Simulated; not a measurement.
Two isomers of C3H5ClO: A = `C/C=C(\O)Cl`, B = `C=C(Cl)OC`.

Calculated with an electronic-structure code (gas phase, PBE0-D4/def2-TZVP geometries, no zero-point term in ΔE). CBS: MP2 limit from def2 TZ/QZ plus the TZ coupled-cluster correction, frozen cores. DFT in def2-TZVPP. B3LYP here is the variant with VWN-RPA as its local correlation; programs differ in this. One conformer a species, not always the lowest.

Problem. Which is lower in electronic energy at CCSD(T)/CBS, and by how much? (An estimate is asked.)

Solution. The program gave: A, by 13.4 kcal/mol.

Problem. Give E(B) − E(A) in kcal/mol with r2SCAN-D4, CCSD/def2-TZVPP, HF/def2-TZVPP, PBE0-D4, B2PLYP, B3LYP-D4, CCSD(T)/def2-TZVPP. (An estimate is asked.)

Solution. The program gave: r2SCAN-D4 13.0, CCSD/def2-TZVPP 12.8, HF/def2-TZVPP 11.1, PBE0-D4 13.8, B2PLYP 12.5, B3LYP-D4 11.9, CCSD(T)/def2-TZVPP 12.7. None reverses the order clearly.

Largest T1 diagnostic: 0.011.

In def2-TZVPP, CCSD(T) changes the Hartree–Fock value by +1.6 kcal/mol (the triples alone add −0.1 kcal/mol) and MP2 changes it by +2.6 kcal/mol.

Wall-clock times of runs on species here (10 atoms): PBE0-D4/def2-TZVPP single point (2 runs), 2.1 to 2.5 s each; CCSD(T)/def2-TZVPP single point (2 runs), 1.7 to 2 min each. They ran on 4 threads of Arm Neoverse V1 or Arm Neoverse V2. The hosts were shared, so the times are rough. The program was a development build.
